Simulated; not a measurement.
C3H3N. The species carries charge 0 and has multiplicity 1. The bonds changed during the relaxation, so this is another structure than the one it started from.

```xyz
7

C    -0.748   -0.528   -0.538
C    -0.125    0.620   -0.874
C     0.220    0.109    0.547
N    -0.922   -1.214    0.462
H     0.616    0.706   -1.654
H     1.177   -0.376    0.701
H    -0.217    0.683    1.356
```

Task: What are the harmonic wavenumbers in cm⁻¹ at PBE0-D4/def2-TZVP (finite differences of forces, unscaled)? (Estimate.)

Result: The calculation gave: 190, 501, 588, 732, 936, 1005, 1042, 1068, 1107, 1301, 1477, 1894, 3136, 3255, 3271.

Task: Is this a minimum?

Result: Yes, all 15 modes are real.

Task: Give the ideal-gas thermochemistry at 298.15 K and 1 bar (rigid rotor, harmonic oscillator; point group C1, symmetry number 1).

Result: Zero-point energy 128.6 kJ/mol; H(298) − E = 141.8 kJ/mol; entropy 270.0 J/(mol·K), of which translation 158.4, rotation 94.5, vibration 17.1; G(298) − E = 61.3 kJ/mol.

Task: And at 400, 500, 600, 800 and 1000 K?

Result: 
| T (K) | H − E (kJ/mol) | S (J/mol/K) | G − E (kJ/mol) |
| --- | --- | --- | --- |
| 400 | 148.9 | 290.3 | 32.8 |
| 500 | 157.1 | 308.6 | 2.8 |
| 600 | 166.4 | 325.6 | -28.9 |
| 800 | 187.4 | 355.7 | -97.1 |
| 1000 | 210.8 | 381.7 | -170.9 |

Wall times of runs on this molecule (7 atoms): PBE0-D4/def2-TZVP relaxation, 15 s; PBE0-D4/def2-TZVP vibrational analysis, 54 s. They ran on 2 threads of Arm Neoverse V2. The hosts were shared, and the program was a development build.
